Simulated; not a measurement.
The input, for the program:

```yaml
crystal:
  periodic: [false, false, false]
  atoms:
    - {symbol: P, position_ang: [0.000000, 0.000000, 0.000000]}
    - {symbol: H, position_ang: [1.234975, 1.239733, 1.237007]}
    - {symbol: H, position_ang: [-1.240798, -1.233452, 1.237458]}
    - {symbol: H, position_ang: [-1.233674, 1.234738, -1.243284]}
    - {symbol: H, position_ang: [1.239497, -1.241019, -1.231180]}
basis:
  gaussian: {orbitals: 6-31G}
total_charge: 1
correlation: {method: sc_nevpt2, electrons: outside_noble_gas, active_space: {window: {electrons: 2, orbitals: 2}, states: [{multiplicity: 1, irrep: 12, weights: [1]}]}}
accuracy: high
scf: {lower_state_search: off}
```

```sh
$ dft run in.yaml --threads 1 --pin off --events-out ev --progress --plain --max-ram 2393MiB
```

Question: One thing in this input was set wrong on purpose, beside settings that are merely unusual. What is the gravest fault, and what does the program do?

Answer: Irrep not in the group. How the run ends: stopped by an error.
```
these checks for a lower state are left out or cut short: stability, starts, cluster_reference, orbital_swaps, neighbouring_geometries, increment
the irreps are read with x along [0.707, -0.707, 0.003], y along [-0.707, -0.707, 0.000] and z along [0.002, -0.003, -1.000] of the geometry given
460 factors; integrals over basis functions are off by at most 2.6e-9 eV
mean field evaluation 1: about -9314.5884 eV, gradient 1.4e1 eV
mean field evaluation 2: about -9314.5860 eV, gradient 1.4e1 eV
mean field evaluation 4: about -9315.4935 eV, gradient 4.6e-1 eV
mean field evaluation 8: about -9315.4947 eV, gradient 3.1e-5 eV
mean field -9315.49468695 eV, -342.3381154762 hartree, gradient 3.7e-8 eV, S^2 0.000000; 0 other end points of the search recorded, 0 dependent functions left out
reference -9315.49468695 eV, -342.3381154762 hartree; 9, 9 occupied and 12, 12 virtual orbitals, 460 factors
Error: the irrep 12 is not accepted for these orbitals, which take A1, B1, B2, A2, or 1 to 4
```

The run behind this (5 atoms in its input) lasted 0.12 s of wall time on one thread of Arm Neoverse V2. The host was shared with other jobs. The program was a development build.
